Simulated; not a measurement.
Ni (Im-3m, No. 229; start mp-1008728; another form than the element's usual one) was calculated with r²SCAN (PAW).

Numerical settings: plane-wave cutoff 500 eV, 36×36×36 k mesh, Fermi–Dirac smearing 0.1 eV, spin-polarised start, scalar-relativistic PAW data made under PBE.

Cell (relaxed at this level):

```
CELL_PARAMETERS angstrom
     -1.38350     1.38350     1.38350
      1.38350    -1.38350     1.38350
      1.38350     1.38350    -1.38350
ATOMIC_POSITIONS crystal
  Ni 0.00000 0.00000 0.00000
```

### Question
Give the computed magnetic moment per atom (the cell's total over its atoms).

### Answer

- magnetic moment per atom (the cell's total over its atoms) = 0.64 μB

The run finds no gap.

Note: the magnetic order was assumed, not searched for or taken from measurement; the relaxation could not lower the start's symmetry, so the cell can be a saddle point above a distorted one.

Moments are spin moments.

The computed numbers hold no vibrational or temperature effects.

A start named mp-… is a Materials Project structure, which can be a computed phase never made.
